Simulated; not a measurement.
Reaction: C2H8N2 (SMILES NCCN) → NH2 (SMILES [NH2], doublet) + C2H6N (SMILES [CH2]CN, doublet) (the C-N bond breaks)
Each species at its own B3LYP-D3(BJ)/def2-TZVP minimum, one conformer.

Wanted: bond dissociation energy (electronic), in kcal/mol. Radicals and triplets start from unrestricted determinants; spin-orbit coupling is neglected. CBS(X,Y): correlation extrapolated as X^-3, Hartree-Fock from the larger set. A bracket is a step between two methods taken in the basis named. Functionals run without relativity, which enters their misses. Double hybrids freeze cores in their MP2 part. 'core' is core correlation in cc-pwCVTZ, 'X2C' scalar relativity in cc-pVTZ-DK, both at CCSD(T).

CCSD(T)/CBS(cc-pVTZ,cc-pVQZ) + [CCSDT(Q) - CCSD(T)]/cc-pVDZ + core + X2C gives 92.6 kcal/mol.

What does PBE/def2-TZVPD give here, and how do the other levels compare?

PBE gives 89.3 kcal/mol, 3.3 kcal/mol below it. Differences of the others: r2SCAN/def2-TZVPD -9.4; B3LYP/def2-TZVPD -8.1; B2PLYP/def2-TZVPD -4.6; CCSD(T)/CBS(cc-pVTZ,cc-pVQZ) + core + X2C 0.1 kcal/mol. Nearer than PBE: CCSD(T)/CBS(cc-pVTZ,cc-pVQZ) + core + X2C.
